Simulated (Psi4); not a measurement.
**M06-L/cc-pVDZ (sweep point 1) run of MgN2H4 (SMILES [NH2][Mg][NH2])**

Aim: the vertical electron affinity of MgN2H4 at M06-L/cc-pVDZ (sweep point 1), from 2 runs. 

Program for the calculation: Psi4 1.11.

## 1. The molecule

The species is MgN2H4 (7 atoms), meant as a singlet with charge 0. As SMILES, `[NH2][Mg][NH2]`. Geometry: a GFN1-xTB relaxation, a rough one for these elements and not checked as a minimum.

Bond lengths: Mg1–N2 1.920 Å, Mg1–N5 1.920 Å, N2–H3 1.014 Å, N2–H4 1.017 Å, N5–H6 1.016 Å, N5–H7 1.014 Å. Angles: N2–Mg1–N5 141.7°, Mg1–N2–H3 114.0°, Mg1–N2–H4 107.1°, Mg1–N5–H6 107.9°, Mg1–N5–H7 113.5°, H3–N2–H4 105.3°, H6–N5–H7 105.3°.

## 2. The energy at M06-L/cc-pVDZ (sweep point 1)

h4mgn2.in reads:

```
memory 1600 mb

molecule {
  Mg    -0.223650     0.286500    -0.000720
  N      0.287850    -0.092030     1.810570
  H      0.314170     0.724620     2.411120
  H     -0.431690    -0.692020     2.204970
  N      0.070450    -0.303550    -1.804360
  H      0.740990     0.327400    -2.234660
  H     -0.758130    -0.250920    -2.386910
  symmetry c1
}

set puream true
set scf_type pk
set dft_radial_points 99
set dft_spherical_points 590

energy("m06-l/cc-pVDZ")
```

On the command line:

```bash
psi4 h4mgn2.in h4mgn2.out -n 1
```

h4mgn2.out:

```text
[...]
  Running in c1 symmetry.
[...]
  Nuclear repulsion =   82.967765245436823
[...]
  Multiplicity = 1
[...]
  Nalpha       = 15
  Nbeta        = 15
[...]
    Number of basis functions: 66
[...]
   @RKS iter   1:  -311.27043175864895   -1.08462e-01   1.89840e-02 DIIS/ADIIS
[...]
   @RKS iter  11:  -311.98840653982791   -1.68002e-08   4.22085e-07 DIIS
[...]
    Orbital Energies [Eh]
    ---------------------
    Doubly Occupied:
       1A    -46.519311     2A    -14.110796     3A    -14.110693
       4A     -3.046293     5A     -1.749784     6A     -1.747422
       7A     -1.739898     8A     -0.749831     9A     -0.746740
      10A     -0.385826    11A     -0.385531    12A     -0.287600
      13A     -0.262399    14A     -0.193540    15A     -0.178167
[...]
  @RKS Final Energy:  -311.98840653982791
   => Energetics <=
    Nuclear Repulsion Energy =             82.9677652454368229
    One-Electron Energy =                -596.9889320879308343
    Two-Electron Energy =                 233.9680610620906691
    DFT Exchange-Correlation Energy =     -31.9353007594245604
    Empirical Dispersion Energy =           0.0000000000000000
    VV10 Nonlocal Energy =                  0.0000000000000000
    Total Energy =                       -311.9884065398279063
[...]
 Multipole Moments:
 ------------------------------------------------------------------------------------
     Multipole            Electronic (a.u.)      Nuclear  (a.u.)        Total (a.u.)
 ------------------------------------------------------------------------------------
 L = 1.  Multiply by 2.5417464519 to convert [e a0] to [Debye]
 Dipole X            :         -0.8267072           -0.0980622           -0.9247693
 Dipole Y            :          1.0653221            0.0107016            1.0760237
 Dipole Z            :         -0.0035922           -0.0094701           -0.0130623
 Magnitude           :                                                    1.4188713
[...]
```

Wall time 15 s (1 thread of Intel Xeon 6975P-C (Granite Rapids), shared host); peak memory 1.1 GiB.

## 3. The doublet anion, same level

h4mgn2.dat reads:

```
memory 1.6 GB

molecule mol {
  -1 2
  Mg    -0.223650     0.286500    -0.000720
  N      0.287850    -0.092030     1.810570
  H      0.314170     0.724620     2.411120
  H     -0.431690    -0.692020     2.204970
  N      0.070450    -0.303550    -1.804360
  H      0.740990     0.327400    -2.234660
  H     -0.758130    -0.250920    -2.386910
  symmetry c1
}

set globals {
  basis                cc-pVDZ
  reference            uks
  puream               true
  scf_type             pk
  dft_radial_points    99
  dft_spherical_points 590
  maxiter              150
}

result, w = energy("m06-l", return_wfn=True)
```

On the command line:

```bash
psi4 h4mgn2.dat h4mgn2.out -n 1
```

h4mgn2.out:

```text
[...]
  Running in c1 symmetry.
[...]
  Nuclear repulsion =   82.967765245436823
[...]
  Multiplicity = 2
[...]
  Nalpha       = 16
  Nbeta        = 15
[...]
    Number of basis functions: 66
[...]
   @UKS iter   1:  -311.16827024466886   -6.30006e-03   1.97661e-02 ADIIS/DIIS
[...]
   @UKS iter  11:  -311.97278711296667   -2.87991e-08   5.37557e-07 DIIS
[...]
   @S^2 Observed:                7.532478674E-01
[...]
    Orbital Energies [Eh]
    ---------------------
    Alpha Occupied:
       1A    -46.299839     2A    -13.920527     3A    -13.920335
       4A     -2.827314     5A     -1.531054     6A     -1.528088
       7A     -1.521923     8A     -0.566998     9A     -0.564090
      10A     -0.207361    11A     -0.206451    12A     -0.104949
      13A     -0.078877    14A     -0.014491    15A      0.003875
      16A      0.092597
    Alpha Virtual:
      17A      0.146476    18A      0.193707    19A      0.201488
      20A      0.308758    21A      0.318717    22A      0.332264
      23A      0.338679    24A      0.352005    25A      0.374034
[...]
  @UKS Final Energy:  -311.97278711296667
   => Energetics <=
    Nuclear Repulsion Energy =             82.9677652454368229
    One-Electron Energy =                -602.8356642506514618
    Two-Electron Energy =                 240.0076819692652919
    DFT Exchange-Correlation Energy =     -32.1125700770172458
    Empirical Dispersion Energy =           0.0000000000000000
    VV10 Nonlocal Energy =                  0.0000000000000000
    Total Energy =                       -311.9727871129666710
[...]
 Multipole Moments:
 ------------------------------------------------------------------------------------
     Multipole            Electronic (a.u.)      Nuclear  (a.u.)        Total (a.u.)
 ------------------------------------------------------------------------------------
 L = 1.  Multiply by 2.5417464519 to convert [e a0] to [Debye]
 Dipole X            :          0.6126720           -0.0980622            0.5146099
 Dipole Y            :         -0.6860043            0.0107016           -0.6753027
 Dipole Z            :          0.0142022           -0.0094701            0.0047321
 Magnitude           :                                                    0.8490462
[...]
```

Run time: 20 s. Hardware: 1 thread of Intel Xeon 6975P-C (Granite Rapids), shared host; peak memory 1.1 GiB.

## 4. Results

At M06-L/cc-pVDZ (sweep point 1):

| quantity | value |
| --- | --- |
| singlet MgN2H4: total energy | -311.98841 Eh |
| singlet MgN2H4: dipole moment | 3.61 D |
| singlet MgN2H4: HOMO energy | -4.85 eV |
| singlet MgN2H4: LUMO energy | -1.49 eV |
| singlet MgN2H4: HOMO–LUMO gap | 3.35 eV |
| doublet anion: total energy | -311.97279 Eh |
| doublet anion: HOMO energy (highest over α and β) | 2.52 eV |
| doublet anion: LUMO energy (lowest over α and β) | 2.97 eV |
| doublet anion: ⟨S²⟩ | 0.753 |
| vertical electron affinity (to the doublet anion) | -0.425 eV |

The anion lies 0.43 eV (9.8 kcal/mol) above the neutral: the electron isn't bound at this level, and such a value depends on the basis. Without diffuse functions anions come out too high. The HOMO (doublet anion) lies at positive energy, 2.52 eV, as semi-local functionals often give for anions; only total energies tell whether the electron is bound.
